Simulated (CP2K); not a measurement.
# [NO2]+ (SMILES O=[N+]=O) at TPSS-D2/TZVP-MOLOPT-GTH (core potential, ngrids 5)

What is the energy difference between two shapes of [NO2]+ at TPSS-D2/TZVP-MOLOPT-GTH (core potential, ngrids 5)? 

The calculation is run with CP2K 2026.2.

2 further runs of the same task are left out: 2 that didn't finish.

## Step 1: Starting point

[NO2]+: 3 atoms, total charge +1, spin state singlet. As SMILES, `O=[N+]=O`. Geometry: relaxed at PBE0-D4/def2-TZVP.

Bond lengths: O1–N2 1.110 Å, N2–O3 1.110 Å. Angles: O1–N2–O3 180.0°.

## Step 2: A single-point energy at TPSS-D2/TZVP-MOLOPT-GTH (core potential, ngrids 5)

Contents of job.inp:

```
&FORCE_EVAL
    METHOD QUICKSTEP
    &DFT
        BASIS_SET_FILE_NAME BASIS_MOLOPT
        POTENTIAL_FILE_NAME POTENTIAL_UZH
        CHARGE 1
        &QS
            METHOD GPW
            EPS_DEFAULT 1.0E-10
        &END QS
        &MGRID
            CUTOFF 650
            REL_CUTOFF 50
            NGRIDS 5
        &END MGRID
        ! cluster boundary conditions
        &POISSON
            PERIODIC NONE
            POISSON_SOLVER MULTIPOLE
        &END POISSON
        ! SCF settings
        &SCF
            SCF_GUESS ATOMIC
            EPS_SCF 1.0E-06
            MAX_SCF 40
            &OT
                MINIMIZER CG
                PRECONDITIONER FULL_ALL
            &END OT
            &OUTER_SCF
                EPS_SCF 1.0E-06
                MAX_SCF 10
            &END OUTER_SCF
        &END SCF
        ! exchange and correlation
        &XC
            &XC_FUNCTIONAL TPSS
            &END XC_FUNCTIONAL
            &VDW_POTENTIAL
                POTENTIAL_TYPE PAIR_POTENTIAL
                &PAIR_POTENTIAL
                    TYPE DFTD2
                    REFERENCE_FUNCTIONAL TPSS
                    R_CUTOFF 15
                &END PAIR_POTENTIAL
            &END VDW_POTENTIAL
        &END XC
        &PRINT
            &MOMENTS
                PERIODIC F
                REFERENCE COM
                MAX_MOMENT 1
            &END MOMENTS
            &MO_CUBES
                NLUMO 1
                NHOMO -1
                WRITE_CUBE F
            &END MO_CUBES
            &HIRSHFELD OFF
            &END HIRSHFELD
        &END PRINT
    &END DFT
    ! atoms, cell and kinds
    &SUBSYS
        ! box in angstrom
        &CELL
            ABC 8.1 8.9 7.4
            PERIODIC NONE
        &END CELL
        &COORD
            SCALED T
            O    0.42926111   0.60415899   0.47167838
            N    0.49999815   0.49999831   0.50000000
            O    0.57073889   0.39584101   0.52832162
        &END COORD
        &KIND O
            BASIS_SET TZVP-MOLOPT-GTH-q6
            POTENTIAL GTH-SCAN-q6
        &END KIND
        &KIND N
            BASIS_SET TZVP-MOLOPT-GTH-q5
            POTENTIAL GTH-SCAN-q5
        &END KIND
    &END SUBSYS
&END FORCE_EVAL

&GLOBAL
    PROJECT_NAME job
    RUN_TYPE ENERGY
    PRINT_LEVEL MEDIUM
&END GLOBAL
```

Started as:

```sh
$ OMP_NUM_THREADS=1 cp2k.psmp -i job.inp -o job.out
```

What it wrote:

```text
CP2K| version string:                                       CP2K version 2026.2
 CP2K| Input file name                                                   job.inp

 GLOBAL| Basis set file name                                        BASIS_MOLOPT
 GLOBAL| Potential file name                                       POTENTIAL_UZH
 GLOBAL| Coordinate file name                                      __STD_INPUT__
 GLOBAL| Method name                                                        CP2K
 GLOBAL| Project name                                                        job
 GLOBAL| Run type                                                         ENERGY
 GLOBAL| FFT library                                                       FFTW3
 GLOBAL| Diagonalization library                                       ScaLAPACK
 GLOBAL| Global print level                                               MEDIUM
 GLOBAL| Total number of message passing processes                             1
 GLOBAL| Number of threads for this process                                    1
 GLOBAL| CPU model name                          Intel(R) Xeon(R) Platinum 8488C

 CELL| Volume [angstrom^3]:                                           533.466000
 CELL| Vector a [angstrom]:       8.100     0.000     0.000   |a| =     8.100000
 CELL| Vector b [angstrom]:       0.000     8.900     0.000   |b| =     8.900000
 CELL| Vector c [angstrom]:       0.000     0.000     7.400   |c| =     7.400000
 CELL| Angle (b,c), alpha [degree]:                                    90.000000
 CELL| Angle (a,c), beta  [degree]:                                    90.000000
 CELL| Angle (a,b), gamma [degree]:                                    90.000000
 CELL| Numerically orthorhombic:                                             YES
 CELL| Periodicity                                                          NONE

 GENERATE|  Preliminary Number of Bonds generated:                             0
 GENERATE|  Achieved consistency in connectivity generation.

 PW_GRID| Information for grid number                                          1
 PW_GRID| Cutoff [a.u.]                                                     40.2
 PW_GRID| spherical cutoff:                                                   NO
 PW_GRID|   Bounds   1              0      49                Points:          50
 PW_GRID|   Bounds   2              0      49                Points:          50
 PW_GRID|   Bounds   3              0      49                Points:          50
 PW_GRID| Volume element (a.u.^3)  0.2880E-01     Volume (a.u.^3)      3600.0071
 PW_GRID| Grid span                                                    HALFSPACE

 DFT| Spin restricted Kohn-Sham (RKS) calculation                            RKS
 DFT| Multiplicity                                                             1
 DFT| Number of spin states                                                    1
 DFT| Charge                                                                   1
 DFT| Self-interaction correction (SIC)                                       NO
 DFT| Cutoffs: density                                              1.000000E-10
 DFT|          gradient                                             1.000000E-10
 DFT|          tau                                                  1.000000E-10
 DFT|          cutoff_smoothing_range                               0.000000E+00
 DFT| XC density smoothing                                                  NONE
 DFT| XC derivatives                                                          PW

 FUNCTIONAL| TPSS:

 vdW POTENTIAL|                                                   Pair Potential
 vdW POTENTIAL|                   DFT-D2
 vdW POTENTIAL|                   Cutoff Radius [Bohr]:                    28.35
 vdW POTENTIAL|                   Scaling Factor:                         1.0000
 vdW POTENTIAL|                   Exp Prefactor for Damping:                20.0
 vdW PARAMETER|  Atom=O    C6[J*nm^6*mol^-1]=  0.7000         r(vdW)[A]=  1.3420
 vdW PARAMETER|  Atom=N    C6[J*nm^6*mol^-1]=  1.2300         r(vdW)[A]=  1.3970

 QS| Method:                                                                 GPW
 QS| Density plane wave grid type                        NON-SPHERICAL FULLSPACE
 QS| Number of grid levels:                                                    5
 QS| Density cutoff [a.u.]:                                                325.0
 QS| Multi grid cutoff [a.u.]: 1) grid level                               325.0
 QS|                           2) grid level                               108.3
 QS|                           3) grid level                                36.1
 QS|                           4) grid level                                12.0
 QS|                           5) grid level                                 4.0
 QS| Grid level progression factor:                                          3.0
 QS| Relative density cutoff [a.u.]:                                        25.0
 QS| Interaction thresholds: eps_pgf_orb:                                1.0E-05
 QS|                         eps_filter_matrix:                          0.0E+00
 QS|                         eps_core_charge:                            1.0E-12
 QS|                         eps_rho_gspace:                             1.0E-10
 QS|                         eps_rho_rspace:                             1.0E-10
 QS|                         eps_gvg_rspace:                             1.0E-05
 QS|                         eps_ppl:                                    1.0E-02
 QS|                         eps_ppnl:                                   1.0E-07

 ATOMIC KIND INFORMATION

[... 125 lines left out ...]
  Step     Update method      Time    Convergence         Total energy    Change
[... 3 lines left out ...]
  Decoupling Energy:                                               0.1037476257
[... 3 lines left out ...]
  Decoupling Energy:                                               0.1040851002
[... 3 lines left out ...]
  Decoupling Energy:                                               0.1056937206
[... 3 lines left out ...]
  Decoupling Energy:                                               0.1046850736
[... 3 lines left out ...]
  Decoupling Energy:                                               0.1046453917
[... 3 lines left out ...]
  Decoupling Energy:                                               0.1046607033
[... 3 lines left out ...]
  Decoupling Energy:                                               0.1051953700
[... 3 lines left out ...]
  Decoupling Energy:                                               0.1050121842
[... 3 lines left out ...]
  Decoupling Energy:                                               0.1049718233
[... 3 lines left out ...]
  Decoupling Energy:                                               0.1049452277
[... 3 lines left out ...]
  Decoupling Energy:                                               0.1049527889
[... 3 lines left out ...]
  Decoupling Energy:                                               0.1049291608
[... 3 lines left out ...]
  Decoupling Energy:                                               0.1049432762
[... 3 lines left out ...]
  Decoupling Energy:                                               0.1049453785
[... 3 lines left out ...]
  Decoupling Energy:                                               0.1049470938
[... 3 lines left out ...]
  Decoupling Energy:                                               0.1049409693
[... 3 lines left out ...]
  Decoupling Energy:                                               0.1049434355
[... 3 lines left out ...]
  Decoupling Energy:                                               0.1049394438
[... 3 lines left out ...]
  Decoupling Energy:                                               0.1049407691
[... 3 lines left out ...]
  Decoupling Energy:                                               0.1049409475
[... 3 lines left out ...]
  Decoupling Energy:                                               0.1049418015
[... 3 lines left out ...]
  Decoupling Energy:                                               0.1049413821
[... 3 lines left out ...]
  Decoupling Energy:                                               0.1049415209
[... 1 line left out ...]
  Decoupling Energy:                                               0.1049415154
    24 OT CG       0.78E-01    2.2     0.00001353       -41.4906629153 -6.66E-09
  Decoupling Energy:                                               0.1049414579
     - OT LS       0.10E+00    1.0                      -41.4906629189
  Decoupling Energy:                                               0.1049414401
    25 OT CG       0.10E+00    2.1     0.00000623       -41.4906629191 -3.81E-09
  Decoupling Energy:                                               0.1049414643
     - OT LS       0.71E-01    1.1                      -41.4906629196
  Decoupling Energy:                                               0.1049414569
    26 OT CG       0.71E-01    2.1     0.00000495       -41.4906629197 -5.73E-10
  Decoupling Energy:                                               0.1049414194
     - OT LS       0.67E-01    1.2                      -41.4906629200
  Decoupling Energy:                                               0.1049414213
    27 OT CG       0.67E-01    2.2     0.00000251       -41.4906629200 -3.40E-10
  Decoupling Energy:                                               0.1049414260
     - OT LS       0.11E+00    1.1                      -41.4906629201
  Decoupling Energy:                                               0.1049414290
    28 OT CG       0.11E+00    2.0     0.00000190       -41.4906629202 -1.62E-10
  Decoupling Energy:                                               0.1049414200
     - OT LS       0.70E-01    1.2                      -41.4906629202
  Decoupling Energy:                                               0.1049414233
    29 OT CG       0.70E-01    2.2     0.00000113       -41.4906629202 -5.46E-11
  Decoupling Energy:                                               0.1049414271
     - OT LS       0.39E-01    1.2                      -41.4906629202
  Decoupling Energy:                                               0.1049414254
    30 OT CG       0.39E-01    2.1     0.00000079       -41.4906629202 -1.10E-11

  *** SCF run converged in    30 steps ***

  Electronic density on regular grids:        -15.9999999999        0.0000000001
  Core density on regular grids:               16.9999999996       -0.0000000004
  Total charge density on r-space grids:        0.9999999997
  Total charge density g-space grids:           0.9999999997

  Overlap energy of the core charge distribution:               0.00000052161348
  Self energy of the core charge distribution:               -109.27648447497957
  Core Hamiltonian energy:                                     30.50790335149018
  Hartree energy:                                              46.35628955865382
  Exchange-correlation energy:                                 -9.07830140761664
  Dispersion energy:                                           -0.00007046940196

  Total energy:                                               -41.49066292024069

  outer SCF iter =    1 RMS gradient =   0.79E-06 energy =        -41.4906629202
  outer SCF loop converged in   1 iterations or   59 steps

 !-----------------------------------------------------------------------------!
                     Mulliken Population Analysis

 #  Atom  Element  Kind  Atomic population                           Net charge
       1     O        1          5.687571                              0.312429
       2     N        2          4.624869                              0.375131
       3     O        1          5.687560                              0.312440
 # Total charge                             16.000000                  1.000000

 !-----------------------------------------------------------------------------!

 ELECTRIC/MAGNETIC MOMENTS
  Reference Point [Bohr]              7.65338222      8.40927264      6.99198669
  Charges
    Electronic=    -16.00000000    Core=    17.00000000    Total=     1.00000000
  Dipoles are based on the traditional operator.
  Dipole moment [Debye]
    X= -0.1069554E-04 Y= -0.4153452E-04 Z=  0.3665438E-05  Total=      0.0000430

  Eigenvalues of the occupied subspace spin            1
 ---------------------------------------------
      -1.63605509     -1.53670088     -0.94089728     -0.93524407
      -0.93506275     -0.88355518     -0.72355842     -0.72346254
 Fermi Energy [eV] :  -19.686417

  Using OT eigensolver for additional unoccupied orbitals spin            1
  Lowest Eigenvalues of the unoccupied subspace spin            1
 -----------------------------------------------------
 WARNING : did not converge in ot_eigensolver
 number of iterations          299  exceeded maximum
 current gradient / target gradient   9.9976347004363089E-005  /    1.0000000000000001E-005
      -0.43954269

 HOMO - LUMO gap [eV] :    7.725852

 ENERGY| Total FORCE_EVAL ( QS ) energy [hartree]            -41.490662920240695

 MEMORY| Estimated peak process memory [MiB]                                 978

 -------------------------------------------------------------------------------
 ----                             MULTIGRID INFO                            ----
 -------------------------------------------------------------------------------
 count for grid        1:          20811          cutoff [a.u.]          325.00
 count for grid        2:          12179          cutoff [a.u.]          108.33
 count for grid        3:           7960          cutoff [a.u.]           36.11
 count for grid        4:           5738          cutoff [a.u.]           12.04
 count for grid        5:           2110          cutoff [a.u.]            4.01
 total gridlevel count  :          48798

 -------------------------------------------------------------------------------
 -                                                                             -
 -                                T I M I N G                                  -
 -                                                                             -
 -------------------------------------------------------------------------------
 SUBROUTINE                       CALLS  ASD         SELF TIME        TOTAL TIME
                                MAXIMUM       AVERAGE  MAXIMUM  AVERAGE  MAXIMUM
 CP2K                                 1  1.0    0.127    0.127   97.928   97.928
 qs_energies                          1  2.0    0.000    0.000   97.347   97.347
 scf_env_do_scf                       1  3.0    0.000    0.000   95.669   95.669
 scf_env_do_scf_inner_loop           59  4.0    0.005    0.005   93.905   93.905
 qs_ks_update_qs_env                 60  5.0    0.001    0.001   70.221   70.221
 rebuild_ks_matrix                   59  6.0    0.000    0.000   70.217   70.217
 qs_ks_build_kohn_sham_matrix        59  7.0    0.010    0.010   70.216   70.216
 qs_vxc_create                       59  8.0    0.002    0.002   53.853   53.853
 fft_wrap_pw1pw2                   1348  9.5    0.023    0.023   51.008   51.008
 fft_wrap_pw1pw2_330                628 11.2    5.911    5.911   49.009   49.009
 xc_rho_set_and_dset_create          59 10.0    0.565    0.565   40.457   40.457
 xc_vxc_pw_create                    30  9.0    0.413    0.413   37.301   37.301
 qs_rho_update_rho_low               60  5.0    0.001    0.001   25.674   25.674
 calculate_rho_elec                 120  6.0    0.676    0.676   25.673   25.673
 xc_pw_derive                       267 11.0    0.004    0.004   24.758   24.758
 -------------------------------------------------------------------------------

 -------------------------------------------------------------------------------
```

Wall time 99 s (1 thread of Intel Xeon Platinum 8488C (Sapphire Rapids), shared host); peak memory 0.98 GiB.

(Part 1 of 2 ends here.)
